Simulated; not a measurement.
The pair A = C2H2 (SMILES C#C) (first 4 atoms), B = C2H2 (SMILES C#C); geometry from B3LYP-D3(BJ)/def2-TZVP.
(charge 0, multiplicity 1):
```xyz
8

C      0.7375    -0.1307    -0.6673
C     -0.4347     0.0978    -0.7500
H      1.7786    -0.3337    -0.5954
H     -1.4755     0.3007    -0.8253
C     -0.1094     0.0111     3.0131
C     -0.1944     0.0196     4.2076
H     -0.0340     0.0034     1.9506
H     -0.2697     0.0269     5.2674
```

Programs: an electronic-structure code.

Total energies (hartree), monomers frozen at their geometry in the pair:

```tsv
structure	HF/aug-cc-pVDZ	PBE/def2-TZVPPD	B3LYP/def2-TZVPPD
AB	-153.6583727	-154.5064415	-154.7326437
A in the pair's basis	-76.8288580	-77.2522875	-77.3658150
B in the pair's basis	-76.8289127	-77.2522840	-77.3657821
A	-76.8286715	-77.2522148	-77.3657564
B	-76.8286575	-77.2522451	-77.3657505
```

Work out the interaction energy without and with the counterpoise correction, and the superposition error, for each level.


E(AB) − E(A) − E(B), times 627.509 kcal/mol, with the monomers in their own basis and then in the pair's basis:
- HF/aug-cc-pVDZ: -0.65 uncorrected, -0.38 corrected; the monomers gain 0.28 kcal/mol from borrowed functions
- PBE/def2-TZVPPD: -1.24 uncorrected, -1.17 corrected; the monomers gain 0.07 kcal/mol from borrowed functions
- B3LYP/def2-TZVPPD: -0.71 uncorrected, -0.66 corrected; the monomers gain 0.06 kcal/mol from borrowed functions
